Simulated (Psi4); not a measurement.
A dimer, HF ··· HF (SMILES F and F); the first 2 atoms form monomer A.

```
4

F      0.4622     0.0000     0.0000
H     -0.4622     0.0000     0.0000
F     -3.0404     0.0264    -0.0089
H     -3.9645     0.0504    -0.0169
```

What interaction energy does SAPT0/jun-cc-pVDZ, frozen core (Psi4) give, and which attractive term is the largest?

Total -11.69 kJ/mol: electrostatics -11.04, exchange 0.63, induction -0.70, dispersion -0.58. The most attractive term is electrostatics.
